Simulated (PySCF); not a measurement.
One ligand Y is varied and pulled off as a radical: Zn(CH3)1–Y. Isolated molecules, 0 K electronic values unless said otherwise. One relaxed conformer stands for each flexible species; it need not be the lowest. Multiplicities are imposed; where one is given, others were not computed. Strings in code marks are SMILES.

These are TPSSh-D3(BJ)/def2-TZVP // PBE-D3(BJ)/def2-SVP in PySCF values and carry that method's errors. 

A: Y = F ([Zn(CH3)(F)])
B: Y = N(CH3)2
C: Y = OCH3 ([Zn(CH3)(OCH3)])
D: Y = CH3 ([Zn(CH3)2])
E: Y = NH2 ([Zn(CH3)(NH2)])
F: Y = SH ([Zn(CH3)(SH)])

Which member has the highest LUMO?

D (-0.09 eV); next is B (-0.29 eV).
